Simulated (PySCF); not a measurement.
**Cost of excited-state runs on ethynylcyclobutane (SMILES C1(C#C)CCC1)**

Geometry (Å), atoms numbered from 1 in this order:
```xyz
14

C     1.188   -1.877   -1.807
C     0.917   -1.205   -0.854
C     0.549   -0.375    0.265
C     0.433    1.141   -0.018
C    -0.949    1.146    0.653
C    -0.944   -0.389    0.663
H     1.441   -2.474   -2.632
H     1.206   -0.591    1.111
H     0.391    1.359   -1.083
H     1.195    1.764    0.444
H    -0.933    1.576    1.653
H    -1.750    1.613    0.083
H    -1.172   -0.866    1.614
H    -1.573   -0.823   -0.113
```

PySCF with density fitting, on 1 thread of an Intel Xeon 6975P-C, shared host. Command: `OMP_NUM_THREADS=1 python excited_run.py task.json out`

(1) How long does this run take, and how much memory?
- magnetisability and related constants, B3LYP/pcSseg-1; isotopologues

Answers

(1) 
| run | level | basis functions | wall time | peak memory (GiB) |
| --- | --- | --- | --- | --- |
| magnetisability and related constants | B3LYP/pcSseg-1 | 142 | 13 s | 0.72 |

Times from a shared host are rough.
